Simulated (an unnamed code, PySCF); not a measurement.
Species: calcium atom, Ca (charge 0, singlet).

Wanted: ionisation energy (to the doublet state of charge +1; each state is the SCF solution reached for its spin; for the singlet the Hartree-Fock reference is unstable and T1 is 0.018), in eV. Correlated levels leave the core frozen unless marked. Open shells are spin-unrestricted. Spin-orbit coupling is left out. The frozen core is the preceding noble-gas configuration, with the filled d and f shells of earlier blocks. The outer core of K, Ca and their heavier congeners is not correlated, a term that matters for these elements. No relativistic terms. 

```csv
level,program,ionisation energy (eV)
SVWN5/def2-TZVPD,unnamed code,6.22
PBE/def2-TZVPD,unnamed code,6.08
PBE0/def2-TZVPD,unnamed code,6.00
RI-MP2/def2-TZVPPD,unnamed code,5.62
SCS-MP2/def2-QZVPPD,unnamed code,5.78
CCSD(T)/def2-TZVPPD,unnamed code,5.89
```

For comparison, minus the highest occupied orbital energy (PySCF): 4.95 eV at M06-2X/def2-TZVPD, 4.30 eV at PW6B95/def2-TZVPD, 5.15 eV at CAM-B3LYP/def2-TZVPD.

The unnamed code is an electronic-structure program.
